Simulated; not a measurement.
System: P$_{2}$, charge 1, doublet. P2+ (parent SMILES P#P, doublet).
B3LYP-D3(BJ)/def2-TZVP minimum from the program:
```
P
P 1 1.9762
```
Charge +1, spin multiplicity 2.

Total energies in aug-cc-pV(Q+d)Z, 9 correlated electrons, 10 frozen orbitals. UHF or UKS for unpaired electrons; spin-orbit terms are left out. Correlated methods leave the cores frozen. No relativity. The UHF reference of P2+ (parent SMILES P#P, doublet) is spin-contaminated (<S^2> up to 0.43 over the pure value in the sets run). The determinant of P2+ (parent SMILES P#P, doublet) is a minimum of the SCF energy.

| method | program | energy (Eh) | minus CCSDT(Q) (mEh) |
|---|---|---|---|
| HF | unnamed code | -681.16600 | 287.75 |
| MP2 | unnamed code | -681.38744 | 66.31 |
| CCSD | unnamed code | -681.43085 | 22.91 |
| CCSD(T) | unnamed code | -681.44938 | 4.38 |
| CCSDT(Q) | unnamed code | -681.45375 | 0.00 |

Rough core times of the program's runs on a shared machine: CCSD(T) 6 min, CCSDT(Q) 3 h.
